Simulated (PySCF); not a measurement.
Relaxation of triplet C₄

All numbers come from UPBE0 in PySCF with C def2-TZVP; no relativity; density-fitted integrals. A (50,194) grid was used.

A start at or just off a symmetric point, pushed along the force that breaks its symmetry, of D2d symmetry, free to break it:

Coordinates in bohr (charge 0 multiplicity 3):
```
C     0.9016    1.0906    1.0906
C     0.9016   -1.0906   -1.0906
C    -0.9016    1.0906   -1.0906
C    -0.9016   -1.0906    1.0906
```

Task: What does it relax to?

Result: It ends at D2d with C–C 1.430 Å (×4), C–C 1.937 Å (×2); C–C–C 47.4° (×8), C–C–C 85.3° (×4). A frequency run shows a minimum. Other isomers or separated fragments may lie lower.

Task: How much energy is released, and in how many steps?

Result: 317.5 kJ/mol in 8 steps.

At this level a broken-symmetry Ms = 0 minimum of D2h symmetry lies 112 kJ/mol below this structure.

The relaxation took 30 s on 4 threads of a shared Arm Neoverse V1 host, with 124 basis functions and 9 gradients; the process peaked at 0.72 GiB. Launch command: `OMP_NUM_THREADS=4 python axn.py task.json out`.
